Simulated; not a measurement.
**Correcting a cheap level on S-containing molecules**

The atomisation enthalpy at 298 K in kJ/mol of 8 S-containing molecules: x at PBE-D4/def2-TZVPP, y from tabulated heats of molecules and atoms (CRC Handbook of Chemistry and Physics). Shapes, held fixed at every level: PBE0-D4/def2-TZVP. Flexible molecules stand in one conformer, not always the lowest. Computed values hold a harmonic thermal term (PBE0-D4/def2-TZVP) and the atoms' spin-orbit lowering. Programs: an electronic-structure code.

| molecule | x (kJ/mol) | y (kJ/mol) |
| --- | --- | --- |
| C2H6OS (dimethyl sulfoxide) | 3507 | 3419 |
| C2H4N2S2 (dithiooxamide) | 3926 | 3722 |
| C3H6S2 (1,3-dithiolane) | 4095 | 4003 |
| C3H8S2 (1,3-propanedithiol) | 4568 | 4478 |
| C4H10S (methyl propyl sulfide) | 5500 | ? |
| C4H10S (1-butanethiol) | 5503 | 5412 |
| C4H10S2 (diethyl disulfide) | 5804 | 5681 |
| C4H10OS (diethyl sulfoxide) | 5905 | 5779 |

**Question.** Fit y = c + s·x to the known rows and predict y for C4H10S (methyl propyl sulfide).

**Answer.** 
1. Means of the 7 rows: x = 4758.29, y = 4642.0.
2. Σ(Δx)² = 5697643, Σ(Δx·Δy) = 5714813, so the slope is 5714813/5697643 = 1.003.
3. Intercept: 4642.0 − (1.003) × 4758.29 = -130.6. The largest residual of the fit is 85.
4. C4H10S (methyl propyl sulfide): -130.6 + 1.003 × 5500 = 5386 kJ/mol.

The tabulated heats give 5407 kJ/mol, so the prediction is off by -21 kJ/mol, within the largest residual. The largest residual belongs to C2H4N2S2, which stands apart and tilts the line. Uncorrected, PBE-D4/def2-TZVPP misses it by +93 kJ/mol, and the other rows by 116 on average. The line overshoots: the miss goes from +93 to -21. Left out in turn, the other rows are missed by 43 kJ/mol on average.

Wall times with 10 to 16 atoms in the input: PBE-D4/def2-TZVPP single point (8 runs), 1.6 to 15 s each on 2 to 4 threads, plus one NVIDIA H100 GPU for 2 of the runs; PBE0-D4/def2-TZVP vibrational analysis (8 runs), 77 s to 4.7 min each on 2 to 4 threads, plus one NVIDIA H100 GPU for 2 of the runs. They ran on 2 to 4 threads of various AMD EPYC, Arm Neoverse and Intel Xeon processors, plus one NVIDIA H100 GPU for 4 of the runs. Each time covers all that its run computed. The hosts and some GPUs were shared with other jobs. The program was a development build.
